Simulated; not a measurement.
Rock-salt ScN was calculated with PBEsol (PAW).

Excerpt of the program's output:

```
Crystal: 2 atoms, lattice volume = 22.268 Å³
Basis set: ecut = 520 eV, 609 PW (Γ), exchange–correlation on 48×48×48 points (8 copies of the dense FFT grid, shifted against one another)
Bands: 12, of which v1, the nominal top of the filled ones, is band 8 counted from 1 (7 counted from 0)
Symmetry: 48 space group operations
Space group: Fm-3m (ITA 225), of the structure as read, at distance tolerance 2.8e-5 Å
k-points: 104 of 2744
Functional: x = pbesol(κ = 0.804, μ = 0.12345679012345678), c = pbesol(β = 0.046)
SCF iter   1: F=—  HF=-2494.003431 eV  |F-HF|=—  |Δ(HF+E_count)|=         —  Δρ=1.32e-2  dr2=4.07e-2
SCF iter   2: F=—  HF=-2493.994287 eV  |F-HF|=—  |Δ(HF+E_count)|=   9.14e-3  Δρ=3.18e-3  dr2=2.89e-3
  ...
SCF iter   5: F=—  HF=-2493.993742 eV  |F-HF|=—  |Δ(HF+E_count)|=   2.64e-6  Δρ=7.25e-6  dr2=4.77e-9
SCF iter   6: F=-2493.993742 eV  HF=-2493.993742 eV  |F-HF|=1.20e-10  |Δ(HF+E_count)|=   3.82e-9  Δρ=7.62e-7  dr2=1.63e-10
SCF 1 converged in 6 iterations: F = -2493.993742 eV  dr2 = 1.63e-10
SCF converged after 6 iterations
Free energy (F): -2493.993742 eV
Internal energy: -2493.993739 eV  (E = F + TS)
E sigma→0 (E₀):  -2493.993741 eV
Fermi energy:    12.707094 eV
--- Forces (eV/Å), atoms counted from 1 ---
  atom   1  Sc    -0.00000000     0.00000000    -0.00000000
  atom   2  N      0.00000000    -0.00000000     0.00000000
--- Stress (GPa, compression-positive) ---
        0.016516       0.000000       0.000000
       -0.000000       0.016516       0.000000
        0.000000      -0.000000       0.016516
  P = ⅓ Tr σ = 0.0165 GPa (0.165 kbar)
```

**Question.** Write an input file that produces this run.

**Answer.** One answer among several that fit: 
Input:
```yaml
crystal:
  lattice:
    - [0.0, 2.2329738487, 2.2329738487]
    - [2.2329738487, 0.0, 2.2329738487]
    - [2.2329738487, 2.2329738487, 0.0]
  atoms:
    - { symbol: Sc, position: [0.0, 0.0, 0.0] }
    - { symbol: N, position: [0.5, 0.5, 0.5] }
basis:
  ecutwfc: 520
  ecutrho_ratio: 4
  xc_grid: 2
kpoints:
  mp_grid: { grid: [14, 14, 14] }
hamiltonian:
  xc: pbesol
  dispersion: none
  pseudopotentials: { kind: paw }
scf:
  occupations: { method: fermi_dirac, width: 0.01 }
  convergence: { dr2_threshold: 0.0000000002 }
output:
  forces: true
  stress: true
  eigenvalues: true
```

The PAW data were made under PBE.

Note: the run finds no gap at this volume, although the solid has one.

The program is a first-principles code.
